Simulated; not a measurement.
`C=COC=O` → `C=CC(=O)O`  (isomerisation)

Isolated molecules relaxed with PBE0-D4/def2-TZVP; ΔE leaves out vibrations. CCSD(T)/CBS is the MP2 limit (def2-TZVPP, def2-QZVPP) plus CCSD(T) − MP2 in def2-TZVPP, frozen cores. Functionals use def2-TZVPP. Each species was taken in one conformer, which may not be the lowest.

`C=COC=O`:

```xyz
9

C    -1.090   -0.799   -0.343
C    -0.702    0.007    0.631
O     0.468    0.722    0.762
C     1.457    0.698   -0.146
O     1.488    0.086   -1.167
H    -0.499   -1.014   -1.217
H    -2.064   -1.262   -0.237
H    -1.317    0.206    1.500
H     2.259    1.357    0.218
```

`C=CC(=O)O`:

Cartesian coordinates in Å:
```
C -0.158 0.797 1.211
C 0.410 0.661 0.020
C 0.176 -0.482 -0.880
O 0.695 -0.600 -1.960
O -0.677 -1.397 -0.385
H 0.049 1.660 1.834
H -0.843 0.052 1.596
H 1.097 1.398 -0.380
H -0.749 -2.089 -1.056
```

| level | ΔE (kcal/mol) |
| --- | --- |
| BLYP-D4 | -15.5 |
| ωB97M-V | -17.4 |
| RPA@PBE/def2-TZVPP | -16.6 |
| CCSD(T)/def2-SVP | -16.5 |

Problem. What does CCSD(T)/CBS give? (Estimate.)

Solution. The calculation gave: -17.9 kcal/mol. The listed levels differ from it by 2.4, 0.5, 1.3, 1.4 kcal/mol.

Largest T1 diagnostic among the species: 0.015.

From BLYP to BHLYP (50 % exact exchange), in def2-TZVPP and without D4, ΔE moves by −1.8 kcal/mol. At CCSD(T), def2-SVP lies +1.5 kcal/mol from the extrapolated value and def2-TZVPP +0.4 kcal/mol. Leaving LDA and LC-ωPBE aside and taking each functional with its dispersion term where it has one, the values, not all of them listed here, spread over 2.7 kcal/mol, from PBE-QIDH to BLYP-D4.

CCSD(T)/CBS has its own doubt, a few kJ/mol and more with outer-core shells, so smaller differences from it don't rank the levels.

Wall-clock times of runs on species here (9 atoms): BLYP-D4/def2-TZVPP single point (2 runs), 0.55 to 2.5 s each; PBE0-D4/def2-TZVPP single point (2 runs), 0.65 to 3 s each; B97M-V/def2-TZVPP single point (2 runs), 1.6 to 11 s each; wB97M-V/def2-TZVPP single point (2 runs), 2.1 to 12 s each; PBE0-D4/def2-TZVP relaxation (2 runs), 5.5 to 28 s each; PBE0-D4/def2-TZVP vibrational analysis (2 runs), 27 s to 2.3 min each. They ran on 2 to 4 threads of AMD EPYC 9R45 or Arm Neoverse V1. The hosts were shared, so the times are rough. The program was a development build.
